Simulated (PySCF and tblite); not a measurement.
The numbers below are computed, except where a source is named.
C₃H₈O₂, numbered as in [CH3:1][O:2][CH2:3][CH2:4][OH:5].

The ensemble was built from 150 distance-geometry starts (ETKDG and KDG, MMFF94s, GFN2-xTB) and rests on PBE0-D3(BJ)/def2-SVP geometries. Free energies are PBE0-D3(BJ)/def2-TZVP single points with GFN2-xTB rigid-rotor and vibrational terms (modes under about 100 cm⁻¹ blended into free rotors). Symmetry numbers and mirror images are counted. Conformers within 4 kcal/mol (GFN2-xTB free energy) were kept, 7 at most. Couplings: B3LYP/pcSseg-1 with pcJ-1 on H (gas phase; spin-dipole term only for pairs with B, N, F, Si or P). Couplings are for ¹H; a prime marks the second kind of pair between the same two sets of atoms. Codes: tblite and PySCF.

Torsions listed: C1–O2–C3–C4, O2–C3–C4–O5, C3–C4–O5–H5. Of a mirror pair one member is shown.

| conformer | shape | weight % |
| --- | --- | --- |
| 1 | -173°, 58°, -48° | 89.2 |
| 2 | 82°, 52°, -39° | 8.9 |
| 3 | 180°, 179°, 68° | 1.4 |
| 4 | -76°, 70°, 62° | 0.2 |
| 5 | -83°, -177°, 178° | 0.1 |

Not shown: 2 more, 0.2 % in all.

Task: Give the couplings in each conformer and the averages at 298.15 K (pairs that fast motion interchanges averaged).

Result: 
```
  coupling  pairs      1      2      3  average (Hz)
 ²J(H1,H1)      3  -11.4  -11.6  -11.3         -11.4
 ²J(H3,H3)      1   -9.3  -13.3   -8.5          -9.7
 ³J(H3,H4)      2    3.1    3.6   12.4           3.3
³J(H3,H4′)      2    6.5    6.9    5.9           6.6
 ⁴J(H3,H5)      2   -0.7   -0.6   -0.2          -0.6
 ²J(H4,H4)      1  -12.9  -13.2  -13.1         -12.9
 ³J(H4,H5)      2    7.8    6.8   10.3           7.7
```

For its torsions the set is small; conformers may be missing.

The run behind this (13 atoms in its input) needed 2.4 min of wall time on one thread of Arm Neoverse V2. The host was shared, so the time is rough.
